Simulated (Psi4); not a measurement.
**HF/cc-pVTZ run of MgCl2 (SMILES [Cl][Mg][Cl])**

Aim: the vertical singlet–triplet gap of MgCl2 at HF/cc-pVTZ, from 2 runs. 

The calculation is run with Psi4 1.11.

2 further runs of the same task are left out: 2 set aside as unsound or not needed.

### Step 1. Starting point

The species is MgCl2 (3 atoms), meant as a singlet with charge 0. As SMILES, `[Cl][Mg][Cl]`. The coordinates come from a PBE0-D4/def2-TZVP relaxation.

Bond lengths: Cl1–Mg2 2.169 Å, Mg2–Cl3 2.169 Å. Angles: Cl1–Mg2–Cl3 179.9°.

### Step 2. Energy and forces at HF/cc-pVTZ

The input, calc.inp:

```
memory 1.6 GB

molecule molecule1 {
  0 1
  Cl     0.464200     2.042800     0.469200
  Mg    -0.005100    -0.021200    -0.004700
  Cl    -0.470100    -2.086400    -0.477600
  units angstrom
  symmetry c1
  no_reorient
  no_com
}

set puream true
set e_convergence 1e-09
set d_convergence 1e-08
set scf_type pk

e, wfn = gradient('hf/cc-pVTZ', return_wfn=True)
oeprop(wfn, 'LOWDIN_CHARGES', 'MAYER_INDICES', 'QUADRUPOLE', title='HF')
print_variables()
```

Command:

```console
$ psi4 calc.inp calc.out -n 1
```

calc.out:

```text
[...]
  Running in c1 symmetry.
[...]
  Nuclear repulsion =  134.789972260896889
[...]
  Multiplicity = 1
[...]
  Nalpha       = 23
  Nbeta        = 23
[...]
    Number of basis functions: 102
[...]
   @RHF iter   1: -1118.77415121313061   -7.06361e-01   3.01922e-03 DIIS/ADIIS
[...]
   @RHF iter   9: -1118.82506464495964   -2.97860e-11   6.06731e-09 DIIS
[...]
    Orbital Energies [Eh]
    ---------------------
    Doubly Occupied:
       1A   -104.802140     2A   -104.802140     3A    -49.094213
       4A    -10.528556     5A    -10.528554     6A     -7.994820
       7A     -7.994818     8A     -7.994214     9A     -7.994214
      10A     -7.994212    11A     -7.994212    12A     -3.834482
      13A     -2.355463    14A     -2.355463    15A     -2.354276
      16A     -1.052282    17A     -1.048115    18A     -0.506601
      19A     -0.479141    20A     -0.454392    21A     -0.454392
      22A     -0.449806    23A     -0.449806
[...]
  @RHF Final Energy: -1118.82506464495964
   => Energetics <=
    Nuclear Repulsion Energy =            134.7899722608968887
    One-Electron Energy =               -1820.1974481048541747
    Two-Electron Energy =                 566.5824111989979883
    Total Energy =                      -1118.8250646449594115
[...]
  -Total Gradient:
     Atom            X                  Y                   Z
    ------   -----------------  -----------------  -----------------
       1       -0.000533781547    -0.002429816510    -0.000552677619
       2       -0.000030226647     0.000007876882    -0.000007122258
       3        0.000564008193     0.002421939657     0.000559799869
[...]
 Multipole Moments:
 ------------------------------------------------------------------------------------
     Multipole            Electronic (a.u.)      Nuclear  (a.u.)        Total (a.u.)
 ------------------------------------------------------------------------------------
 L = 1.  Multiply by 2.5417464519 to convert [e a0] to [Debye]
 Dipole X            :          0.3006022           -0.3051908           -0.0045886
 Dipole Y            :          1.8826905           -1.8814113            0.0012791
 Dipole Z            :          0.3753661           -0.3764334           -0.0010673
 Magnitude           :                                                    0.0048816
 L = 2.  Multiply by 1.3450342976 to convert [e a0^2] to [Debye ang]
 Quadrupole XX       :        -51.7954801           26.4987229          -25.2967572
 Quadrupole XY       :       -120.0134349          117.1156860           -2.8977489
[...]
```

Run time: 49 s. Hardware: 1 thread of Intel Xeon 6975P-C (Granite Rapids), shared host; peak memory 0.77 GiB.

### Step 3. The triplet

The input, calc.py:

```python
import psi4

psi4.set_memory('1600 MB')
psi4.set_num_threads(1)
psi4.core.set_output_file('cl2mg.out', False)

m = psi4.geometry("""
0 3
Cl     0.464200     2.042800     0.469200
Mg    -0.005100    -0.021200    -0.004700
Cl    -0.470100    -2.086400    -0.477600
symmetry c1
""")

psi4.set_options({
    'basis': 'cc-pVTZ',
    'reference': 'uhf',
    'puream': True,
    'e_convergence': 1e-09,
    'd_convergence': 1e-08,
    'scf_type': 'pk',
    'maxiter': 100,
})

e_tot, wfn = psi4.gradient("scf", molecule=m, return_wfn=True)
psi4.oeprop(wfn, "LOWDIN_CHARGES", "QUADRUPOLE", "MAYER_INDICES")
print('gradient / Eh bohr^-1')
print(e_tot.np.round(6))
print(f'energy = {wfn.energy():.10f} Eh')
```

Command:

```console
$ python calc.py
```

cl2mg.out:

```text
[...]
  Running in c1 symmetry.
[...]
  Nuclear repulsion =  134.789972260896889
[...]
  Multiplicity = 3
[...]
  Nalpha       = 24
  Nbeta        = 22
[...]
    Number of basis functions: 102
[...]
   @UHF iter   1: -1118.56100987632067   -4.93220e-01   1.84973e-03 ADIIS/DIIS
[...]
   @UHF iter  15: -1118.58180968162515   -3.56977e-11   6.91648e-09 DIIS
[...]
   @S^2 Observed:                2.032204071E+00
[...]
    Orbital Energies [Eh]
    ---------------------
    Alpha Occupied:
       1A   -104.876729     2A   -104.876728     3A    -49.063935
       4A    -10.603229     5A    -10.603228     6A     -8.079202
       7A     -8.079200     8A     -8.067005     9A     -8.067003
      10A     -8.065055    11A     -8.065054    12A     -3.807828
      13A     -2.327315    14A     -2.322992    15A     -2.322870
      16A     -1.139857    17A     -1.136718    18A     -0.566145
      19A     -0.553628    20A     -0.550679    21A     -0.544679
      22A     -0.511763    23A     -0.507805    24A     -0.186127
    Alpha Virtual:
      25A      0.029817    26A      0.034547    27A      0.081721
[...]
  @UHF Final Energy: -1118.58180968162515
   => Energetics <=
    Nuclear Repulsion Energy =            134.7899722608968887
    One-Electron Energy =               -1818.2119582471689228
    Two-Electron Energy =                 564.8401763046467750
    Total Energy =                      -1118.5818096816251455
  UHF NO Occupations:
  HONO-2 :   22  A 1.9872207
  HONO-1 :   23  A 1.0000000
[...]
  -Total Gradient:
     Atom            X                  Y                   Z
    ------   -----------------  -----------------  -----------------
       1       -0.012595353761    -0.044903788412    -0.000000000000
       2        0.000371798375    -0.000103335623     0.000000000000
       3        0.012223555383     0.045007124032    -0.000000000000
[...]
 Multipole Moments:
 ------------------------------------------------------------------------------------
     Multipole            Electronic (a.u.)      Nuclear  (a.u.)        Total (a.u.)
 ------------------------------------------------------------------------------------
 L = 1.  Multiply by 2.5417464519 to convert [e a0] to [Debye]
 Dipole X            :          0.0135519           -0.0010543            0.0124976
 Dipole Y            :         -0.0037487            0.0002905           -0.0034582
 Dipole Z            :          0.0000000            0.0000000            0.0000000
 Magnitude           :                                                    0.0129672
 L = 2.  Multiply by 1.3450342976 to convert [e a0^2] to [Debye ang]
 Quadrupole XX       :        -68.4817071           40.4462483          -28.0354588
 Quadrupole XY       :       -147.3299771          146.5231216           -0.8068555
[...]
```

Standard output:

```text
gradient / Eh bohr^-1
[[-0.012595 -0.044904 -0.      ]
 [ 0.000372 -0.000103  0.      ]
 [ 0.012224  0.045007 -0.      ]]
energy = -1118.5818096816 Eh
```

Run time: 49 s. Hardware: 1 thread of Intel Xeon 6975P-C (Granite Rapids), shared host; peak memory 0.77 GiB.

### Step 4. What came out

Level: HF/cc-pVTZ.

| quantity | value |
| --- | --- |
| singlet: total energy | -1118.82506 Eh |
| singlet: dipole moment | 0.01 D |
| singlet: HOMO energy | -12.24 eV |
| singlet: LUMO energy | 0.53 eV |
| singlet: HOMO–LUMO gap | 12.77 eV |
| singlet: largest force on an atom | 0.131 eV/Å |
| triplet: total energy | -1118.58181 Eh |
| triplet: dipole moment | 0.03 D |
| triplet: HOMO energy (highest over α and β) | -5.06 eV |
| triplet: ⟨S²⟩ | 2.032 |
| triplet: largest force on an atom | 2.398 eV/Å |
| vertical energy of the triplet above the singlet | 6.619 eV |

In words: At this shape the triplet lies 6.62 eV (639 kJ/mol) above the singlet. 
